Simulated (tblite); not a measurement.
# C4H4F (SMILES [H]/[C]=C1/CC1F) at GFN2-xTB (ALPB toluene, solution state bar1mol)

Aim: the energy difference between two shapes of C4H4F at GFN2-xTB (ALPB toluene, solution state bar1mol), from 2 runs. 

The calculation is run with tblite 0.8.0.

4 further runs of the same task are left out: 4 set aside as unsound or not needed.

## (1) The structure to begin with

The species is C4H4F (9 atoms), meant as a doublet with charge 0. SMILES: `[H]/[C]=C1/CC1F`. The shape is that of a GFN2-xTB optimisation.

Bond lengths: C1–C2 1.262 Å, C2–C3 1.483 Å, C2–C4 1.522 Å, C3–C4 1.495 Å, C4–F5 1.360 Å, C1–H6 1.059 Å, C3–H7 1.081 Å, C3–H8 1.081 Å, C4–H9 1.083 Å. Some angles: C1–C2–C3 150.1°, C1–C2–C4 150.2°, C3–C2–C4 59.6°, C2–C3–C4 61.5°, C2–C4–C3 58.9°, C2–C4–F5 118.1°, C3–C4–F5 118.6°, C2–C1–H6 144.1°, C2–C3–H7 116.7°, C2–C3–H8 118.5°.

## (2) Energy and one-electron properties at GFN2-xTB (ALPB toluene, solution state bar1mol)

File geom.xyz:

```xyz
9

C     -0.672120     0.812850     1.572920
C     -0.195240     0.217140     0.568230
C      0.875860    -0.599100    -0.053310
C     -0.256190    -0.134450    -0.911530
F     -0.024170     0.855180    -1.814600
H     -1.468750     1.424350     1.910020
H      1.834360    -0.118730    -0.193700
H      0.931670    -1.650190     0.192750
H     -1.025420    -0.807040    -1.270790
```

File job.py:

```python
# GFN2-xTB single point with population analysis
import json
import numpy as np
from tblite.interface import Calculator
from tblite.interface import symbols_to_numbers

symbols = list(map(str, np.loadtxt("geom.xyz", skiprows=2, usecols=0, dtype=str, ndmin=1)))
numbers = np.array(symbols_to_numbers(symbols))
positions = np.loadtxt("geom.xyz", skiprows=2, usecols=(1, 2, 3), ndmin=2) / 0.529177210903

calculator = Calculator("GFN2-xTB", numbers, positions, charge=0, uhf=1)
calculator.add("alpb-solvation", "toluene", "bar1mol")
calculator.add("bond-orders")
calculator.add("molecular-multipoles")
res = calculator.singlepoint()

thr = 0.2
print(f"Total energy: {res.get('energy') * 2625.4996:.8f} kJ/mol")
eps = np.atleast_2d(res.get("orbital-energies")) * 27.211386
occ = np.atleast_2d(res.get("orbital-occupations"))
filled = occ.sum(axis=0) if eps.shape[0] == 1 else occ[0]
homo = np.nonzero(filled > 0.5)[0].max()
print(f"HOMO {eps[0, homo]:.4f} eV")
if homo + 1 < eps.shape[1]:
    print(f"LUMO {eps[0, homo + 1]:.4f} eV, gap {eps[0, homo + 1] - eps[0, homo]:.4f} eV")
mu = res.get("dipole") * 2.541746
print(f"Dipole moment: {np.linalg.norm(mu):.4f} D, components " + " ".join(f"{c:.4f}" for c in mu))
q = res.get("charges")
print("atom     charge    atomic energy/Eh")
for i, (s, e) in enumerate(zip(symbols, res.get("energies"))):
    print(f"{s:<2}{i + 1:<3} {q[i]:9.4f} {e:14.6f}")
bo = res.get("bond-orders")
bo = bo[..., 0] if bo.ndim == 3 else bo
print("Bond orders above {}:".format(thr))
for i in range(len(symbols)):
    for k in range(i):
        if bo[i, k] > thr:
            print(f"  {symbols[k]}{k + 1}-{symbols[i]}{i + 1}  {bo[i, k]:.3f}")
print("traceless quadrupole (xx xy yy xz yz zz, e bohr^2):", np.round(res.get("quadrupole"), 4))
out = {k: np.asarray(res.get(k)).tolist() for k in ("energy", "gradient", "charges", "dipole", "orbital-energies", "orbital-occupations", "bond-orders", "energies", "quadrupole")}
out.update(symbols=symbols, positions=(positions * 0.529177210903).tolist())
json.dump(out, open("results.json", "w"))
```

Command:

```console
$ python job.py
```

Output:

```text
------------------------------------------------------------
  cycle        total energy    energy error   density error
------------------------------------------------------------
      1     -15.11946015074  -1.5327309E+01   1.8444525E-01
      2     -15.14733702065  -2.7876870E-02   1.1892728E-01
      3     -15.14298122869   4.3557920E-03   7.4191497E-02
      4     -15.17375988018  -3.0778651E-02   2.1708451E-02
      5     -15.17620163235  -2.4417522E-03   6.7882188E-03
      6     -15.17624362088  -4.1988529E-05   1.4660389E-03
      7     -15.17624526039  -1.6395090E-06   5.4006645E-04
      8     -15.17624566187  -4.0147638E-07   2.0427895E-04
      9     -15.17624571288  -5.1014750E-08   5.6095174E-05
     10     -15.17624573134  -1.8462522E-08   1.7070348E-05
------------------------------------------------------------

 total:                                   0.006 sec
Total energy: -39845.22709715 kJ/mol
HOMO -8.7729 eV
LUMO -5.4115 eV, gap 3.3614 eV
Dipole moment: 1.8930 D, components -0.1819 -1.7738 0.6356
atom     charge    atomic energy/Eh
C 1     -0.1185      -2.074197
C 2      0.0118      -2.113469
C 3     -0.0683      -2.154468
C 4      0.1475      -2.116296
F 5     -0.2436      -4.781228
H 6      0.0768      -0.487037
H 7      0.0740      -0.481234
H 8      0.0664      -0.483621
H 9      0.0540      -0.484696
Bond orders above 0.2:
  C2-C4  0.960
traceless quadrupole (xx xy yy xz yz zz, e bohr^2): [ 3.6034 -2.3419  1.0903 -1.1173  8.2405 -4.6936]
```

Run time: 0.22 s. Hardware: 1 thread of Intel Xeon Platinum 8488C (Sapphire Rapids), shared host.

Atomic charges (e):

```csv
atom,Mulliken
C1,-0.118
C2,+0.012
C3,-0.068
C4,+0.148
F5,-0.244
H6,+0.077
H7,+0.074
H8,+0.066
H9,+0.054
```

## (3) The distorted shape

File input.xyz:

```xyz
9

C     -0.489454     0.872979     1.534770
C     -0.170142     0.086031     0.674910
C      0.674122    -0.555902     0.070814
C     -0.410415    -0.120687    -0.872413
F     -0.043737     0.835318    -1.861245
H     -1.453097     1.339472     1.772961
H      1.798149    -0.117195    -0.373134
H      1.006020    -1.503885     0.285253
H     -0.962513    -0.747656    -1.232305
```

File run.py:

```python
import json
import numpy as np
from tblite.interface import Calculator
from tblite.interface import symbols_to_numbers

symbols = list(map(str, np.loadtxt("input.xyz", skiprows=2, usecols=0, dtype=str, ndmin=1)))
numbers = np.array(symbols_to_numbers(symbols))
positions = np.loadtxt("input.xyz", skiprows=2, usecols=(1, 2, 3), ndmin=2) / 0.5291772

xtb = Calculator("GFN2-xTB", numbers, positions, charge=0, uhf=1)
xtb.add("alpb-solvation", "toluene", "bar1mol")
xtb.add("bond-orders")
xtb.add("molecular-multipoles")
result = xtb.singlepoint()

thr = 0.3
print(f"Total energy: {result.get('energy') * 2625.4996:.8f} kJ/mol")
eps = np.atleast_2d(result.get("orbital-energies")) * 27.211386
occ = np.atleast_2d(result.get("orbital-occupations"))
filled = occ.sum(axis=0) if eps.shape[0] == 1 else occ[0]
homo = np.nonzero(filled > 0.5)[0].max()
print(f"HOMO {eps[0, homo]:.4f} eV")
if homo + 1 < eps.shape[1]:
    print(f"LUMO {eps[0, homo + 1]:.4f} eV, gap {eps[0, homo + 1] - eps[0, homo]:.4f} eV")
mu = result.get("dipole") * 2.541746
print(f"Dipole moment: {np.linalg.norm(mu):.4f} D, components " + " ".join(f"{c:.4f}" for c in mu))
q = result.get("charges")
print("atom     charge    atomic energy/Eh")
for i, (s, e) in enumerate(zip(symbols, result.get("energies"))):
    print(f"{s:<2}{i + 1:<3} {q[i]:9.4f} {e:14.6f}")
bo = result.get("bond-orders")
bo = bo[..., 0] if bo.ndim == 3 else bo
print("Bond orders above {}:".format(thr))
for i in range(len(symbols)):
    for k in range(i):
        if bo[i, k] > thr:
            print(f"  {symbols[k]}{k + 1}-{symbols[i]}{i + 1}  {bo[i, k]:.3f}")
print("traceless quadrupole (xx xy yy xz yz zz, e bohr^2):", np.round(result.get("quadrupole"), 4))
out = {k: np.asarray(result.get(k)).tolist() for k in ("energy", "gradient", "charges", "dipole", "orbital-energies", "orbital-occupations", "bond-orders", "energies", "quadrupole")}
out.update(symbols=symbols, positions=(positions * 0.529177210903).tolist())
json.dump(out, open("results.json", "w"))
```

Command:

```console
$ python run.py
```

Output:

```text
------------------------------------------------------------
  cycle        total energy    energy error   density error
------------------------------------------------------------
      1     -14.97971726286  -1.5324431E+01   1.5942046E-01
      2     -15.00244176099  -2.2724498E-02   1.1906498E-01
      3     -15.04267812829  -4.0236367E-02   5.8847726E-02
      4     -15.05197757106  -9.2994428E-03   1.4919232E-02
      5     -15.05236315599  -3.8558492E-04   6.3331758E-03
      6     -15.05245898451  -9.5828520E-05   2.0189880E-03
      7     -15.05246705917  -8.0746622E-06   5.3954740E-04
      8     -15.05246714309  -8.3925249E-08   1.2499105E-04
      9     -15.05246717290  -2.9808909E-08   3.5780952E-05
     10     -15.05246717335  -4.4711967E-10   1.0601708E-05
------------------------------------------------------------

 total:                                   0.003 sec
Total energy: -39520.24654264 kJ/mol
HOMO -9.1440 eV
LUMO -5.9366 eV, gap 3.2075 eV
Dipole moment: 2.4827 D, components -0.1840 -2.3267 0.8463
atom     charge    atomic energy/Eh
C 1     -0.1222      -2.069487
C 2      0.0509      -2.093103
C 3     -0.0399      -2.129951
C 4      0.1090      -2.068958
F 5     -0.2651      -4.794068
H 6      0.0636      -0.487292
H 7      0.0471      -0.466049
H 8      0.0787      -0.473591
H 9      0.0779      -0.469967
Bond orders above 0.3:
  C2-C4  0.870
traceless quadrupole (xx xy yy xz yz zz, e bohr^2): [ 4.1224 -2.5315  1.1098 -0.9252  6.3715 -5.2322]
```

Run time: 0.16 s. Hardware: 1 thread of Intel Xeon Platinum 8488C (Sapphire Rapids), shared host.

Atomic charges (e):

```csv
atom,Mulliken
C1,-0.122
C2,+0.051
C3,-0.040
C4,+0.109
F5,-0.265
H6,+0.064
H7,+0.047
H8,+0.079
H9,+0.078
```

## (4) Summary of results

At GFN2-xTB (ALPB toluene, solution state bar1mol):

| quantity | value |
| --- | --- |
| first shape: total energy | -15.17625 Eh |
| first shape: dipole moment | 1.89 D |
| first shape: HOMO energy (as the program lists it) | -8.77 eV |
| first shape: LUMO energy (as the program lists it) | -5.41 eV |
| first shape: largest force on an atom | 0.172 eV/Å |
| distorted shape: total energy | -15.05247 Eh |
| distorted shape: dipole moment | 2.48 D |
| distorted shape: HOMO energy (as the program lists it) | -9.14 eV |
| distorted shape: LUMO energy (as the program lists it) | -5.94 eV |
| distorted shape: largest force on an atom | 16.765 eV/Å |
| energy change with the atoms displaced | 3.368 eV |

In words: With the atoms displaced the energy rises by 3.37 eV (325 kJ/mol). The first shape isn't relaxed at this level, so the change isn't measured from a minimum. Mulliken charges (first shape) run from -0.24 on F5 to +0.15 on C4. Mulliken charges (distorted shape) run from -0.27 on F5 to +0.11 on C4.
